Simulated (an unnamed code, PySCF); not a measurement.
Species: sum formula BNHCl₂, charge 0, multiplicity 2. It need not be the lowest isomer of its formula. 
Coordinates optimised at B3LYP-D3(BJ)/def2-TZVP (unnamed code):
```xyz
5

N     -1.6603    -0.5804    -0.2428
B     -0.3578    -0.1258    -0.0276
Cl     0.9738    -1.2807    -0.0030
Cl    -0.0479     1.6060     0.0832
H     -2.3287    -0.8384     0.4747
```
Charge 0, spin multiplicity 2.


Quantity: enthalpy of formation at 298 K (from the atomisation energy, B3LYP-D3(BJ)/def2-TZVP harmonic zero-point and thermal terms from PySCF, and the atoms' enthalpies of formation in the G2/97 table, which holds older values for B and Si; no spin-orbit terms, and no core term in the frozen-core levels), in kJ/mol. Correlated levels leave the core frozen unless marked. Open shells are spin-unrestricted. Spin-orbit coupling is left out. No relativistic terms. The coupled-cluster limit lacks core correlation, which all-electron functionals hold. CBS(X,Y): correlation extrapolated as X^-3; Hartree-Fock from the larger set (for Q and 5 zeta extrapolated as (X+1)exp(-9√X)). [CCSD(T)-MP2]/basis is that difference in the basis named.

```json
[
 {"level": "PBE-D4/def2-TZVPD", "program": "unnamed code + dftd4", "enthalpy of formation at 298 K (kJ/mol)": "-226.8", "minus last row": "-101.7"},
 {"level": "PBE0/def2-QZVPP", "program": "unnamed code", "enthalpy of formation at 298 K (kJ/mol)": "-166.4", "minus last row": "-41.3"},
 {"level": "BHLYP-D3(BJ)/def2-TZVPD", "program": "unnamed code + dftd3", "enthalpy of formation at 298 K (kJ/mol)": "-82.6", "minus last row": "42.5"},
 {"level": "LC-wPBE-D3(BJ)/def2-TZVPD", "program": "unnamed code + dftd3", "enthalpy of formation at 298 K (kJ/mol)": "-151.9", "minus last row": "-26.8"},
 {"level": "LC-wPBE-D4/def2-TZVPD", "program": "unnamed code + dftd4", "enthalpy of formation at 298 K (kJ/mol)": "-153.9", "minus last row": "-28.8"},
 {"level": "B2GP-PLYP-D3(BJ)/def2-TZVPD", "program": "unnamed code + dftd3", "enthalpy of formation at 298 K (kJ/mol)": "-123.8", "minus last row": "1.3"},
 {"level": "MP2/6-31G*", "program": "unnamed code", "enthalpy of formation at 298 K (kJ/mol)": "-19.1", "minus last row": "106.0"},
 {"level": "RI-MP2/aug-cc-pV(T+d)Z", "program": "unnamed code", "enthalpy of formation at 298 K (kJ/mol)": "-135.3", "minus last row": "-10.2"},
 {"level": "RI-MP2/aug-cc-pV(Q+d)Z", "program": "unnamed code", "enthalpy of formation at 298 K (kJ/mol)": "-166.2", "minus last row": "-41.1"},
 {"level": "RI-MP2/CBS(cc-pV(T+d)Z,cc-pV(Q+d)Z)", "program": "unnamed code", "enthalpy of formation at 298 K (kJ/mol)": "-184.9", "minus last row": "-59.8"},
 {"level": "SCS-MP2/cc-pV(Q+d)Z", "program": "unnamed code", "enthalpy of formation at 298 K (kJ/mol)": "-132.6", "minus last row": "-7.5"},
 {"level": "CCSD(T)/6-31G", "program": "unnamed code", "enthalpy of formation at 298 K (kJ/mol)": "259.7", "minus last row": "384.8"},
 {"level": "RI-MP2/CBS(cc-pV(T+d)Z,cc-pV(Q+d)Z)+[CCSD(T)-MP2]/cc-pV(Q+d)Z", "program": "unnamed code", "enthalpy of formation at 298 K (kJ/mol)": "-122.9", "minus last row": "2.2"},
 {"level": "CCSD(T)/CBS(aug-cc-pV(T+d)Z,aug-cc-pV(Q+d)Z)", "program": "unnamed code", "enthalpy of formation at 298 K (kJ/mol)": "-125.5", "minus last row": "-0.4"},
 {"level": "CCSD(T)/CBS(cc-pV(Q+d)Z,cc-pV(5+d)Z)", "program": "unnamed code", "enthalpy of formation at 298 K (kJ/mol)": "-125.1", "minus last row": "0.0"}
]
```
